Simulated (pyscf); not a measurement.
A first-order saddle from PySCF, ωB97X-D3(BJ)/def2-SVP:

```xyz
7

O      0.5301     1.0370     0.1290
Al    -0.1408    -0.3849    -0.5148
H      0.3410     1.5590     0.9080
H     -1.8850    -0.4986    -0.4026
H      0.3443    -1.0302    -1.8551
H     -0.4781    -1.6428     0.6550
H     -1.3865    -1.1889     0.2706
```
Charge 0, spin multiplicity 1.

Surface: singlet, charge 0. Lowest wavenumbers (cm⁻¹): 1401i, 160, 401, 496, 522.

### Question
Name the species on either side of this saddle.

### Answer
HO–AlH₂ + hydrogen (H₂) ⇌ HO–AlH₂ + hydrogen (H₂), a four-centre exchange read from left to right: Al–H, H–H broken and Al–H, H–H formed. At ωB97M-D3(BJ)/def2-TZVP it lies +26.4 kcal/mol from the left side and +26.4 kcal/mol from the right (each side as separated species at their lowest minima found). At the saddle there is also a short Al–H contact that neither side keeps. Exchange at the O–H bond joins the same species through another, higher saddle. Neither need be the lowest between these sides.
